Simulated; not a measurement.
Compare A (`C1CSCO1`) with its isomer B (`C=C(O)SC`).

Calculated with an electronic-structure code (gas phase, PBE0-D4/def2-TZVP geometries, no zero-point term in ΔE). CCSD(T)/CBS is the MP2 limit (def2-TZVPP, def2-QZVPP) plus CCSD(T) − MP2 in def2-TZVPP, frozen cores. DFT in def2-TZVPP. B3LYP here is the variant with VWN-RPA as its local correlation; programs differ in this. Each species was taken in one conformer, which may not be the lowest.

Question: Which is lower in electronic energy at CCSD(T)/CBS, and by how much? (Best estimate.)

Answer: Computed: A, by 5.2 kcal/mol.

Question: Give E(B) − E(A) in kcal/mol with ωB97M-V, HF/def2-TZVPP, B3LYP, B3LYP-D4, r2SCAN-D4, PBE0-D4, B2PLYP. (An estimate is asked.)

Answer: the program gave: ωB97M-V 5.3, HF/def2-TZVPP 5.5, B3LYP 2.0, B3LYP-D4 2.5, r2SCAN-D4 4.1, PBE0-D4 6.6, B2PLYP 3.6. None reverses the order clearly.

Largest T1 diagnostic: 0.012.

From PBE to PBE0 (25 % exact exchange), in def2-TZVPP and without D4, E(B) − E(A) moves by +3.0 kcal/mol.

Wall-clock times of runs on species here (11 atoms): PBE0-D4/def2-TZVPP single point (2 runs), 2.1 to 5.5 s each; PBE0-D4/def2-TZVP vibrational analysis, 2.7 min. They ran on 4 threads of Arm Neoverse V1 or Arm Neoverse V2. The hosts were shared, and the program was a development build.
